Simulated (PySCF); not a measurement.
Telling isomers of C5H4O apart by NMR

[PySCF 2.14: J couplings at B3LYP/pcJ-1 (spin–dipole term left out of most H,H and C,H couplings); PBE0/pcSseg-1 with gauge-including orbitals; coordinates at the PBE0-D3(BJ)/def2-SVP level; one averaged value for each set of equivalent atoms; gas phase; one conformer; non-relativistic]

References, each an isolated molecule treated in the same way: ¹H, ¹³C against TMS. Multiplet labels drop J under 1 Hz and among equivalent protons, and merge close values. Unscaled 3J(H,H) run several per cent high. Shifts are as computed. Against solution values, carbons near 30 ppm lie about +2 ppm off and those near 130 ppm about +5 ppm. Of 1211 compounds with measured shifts, 218 miss one by over three times the rms of a fit or turn the order of signals round; such compounds aren't used in these exercises.

(1) Tabulate the signals of `C=C=C=CC=O`, `C#CCC=C=O` and their relative energies.

(2) What is the quickest way to tell C=C=C=CC=O from C#CCC=C=O?

## Answers

(1) 
```json
{"SMILES": "C=C=C=CC=O", "carbon types": "2×C 2×CH 1×CH2", "δC": "202.0, 190.6, 183.5, 119.8, 113.8", "δH": "9.36 (m, 1H), 6.32 (m, 1H), 6.16 (m, 2H)", "E rel. (kcal/mol)": "0.0"}
{"SMILES": "C#CCC=C=O", "carbon types": "2×C 2×CH 1×CH2", "δC": "204.1, 86.0, 74.5, 16.7, 13.4", "δH": "2.99 (m, 1H), 2.84 (m, 2H), 1.92 (m, 1H)", "E rel. (kcal/mol)": "1.0"}
```

Energies are electronic energies at PBE0/pcSseg-1 on these geometries, without zero-point or thermal terms, each for the one conformer computed, which needn't be the lowest.

(2) Both give the same number of carbon signals, with the same numbers of each carbon type, so the positions decide. The first has an aldehyde carbonyl carbon (CH) at 190.6 ppm, the second an alkyne carbon (C) at 86.0 ppm. Their most deshielded carbons lie at 202.0 and 204.1 ppm. In the proton spectra the most deshielded non-exchanging signals are 9.36 (m, 1H) and 2.99 (m, 1H).

Wall times with 10 atoms in the input: PBE0/pcSseg-1 NMR shielding (2 runs), 7.9 to 8.6 s each; B3LYP/pcJ-1 indirect spin-spin coupling (2 runs), 12 to 19 s each. They ran on one thread (processor not recorded). This isn't a like-for-like benchmark.
